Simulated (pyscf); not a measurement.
Optimised with ωB97X-D3(BJ)/def2-SVP in PySCF.

### Question
Estimate the classical barrier height and the reaction energy of O=Nb(=O)–Cl + H₂S → O=Nb(OH)(SH)–Cl at ωB97M-D3(BJ)/def2-TZVP. The step runs on the singlet surface, breaks H–S and forms Nb–S, H–O; take the separated reactants as zero.

### Answer
ΔE‡ = -0.78 eV, ΔE = -2.77 eV. Zero-point energy shifts the barrier by +0.01 eV. It is an addition across a multiple bond or ene-type step, with an imaginary mode of 1239i cm⁻¹. On the reactant side the descent ends in an adduct with a Nb–S contact, 1.58 eV under the separated species and 0.53 eV under the saddle at ωB97X-D3(BJ)/def2-TZVP. At ωB97M-D3(BJ) the saddle lies under the separated reactants, which points to a path from their complex (located at ωB97X-D3(BJ) alone). What is counted as formed (Nb–S) is already present as a longer contact in the reactant adduct; forming that adduct is a step of its own. At the saddle there is also a short H–Nb contact that neither side keeps. At ωB97X-D3(BJ)/def2-TZVP the barrier from the zero used here is -1.05 eV. One saddle was located; it need not be the lowest between these sides. Elements past Kr carry the def2 core potentials, without spin-orbit coupling.
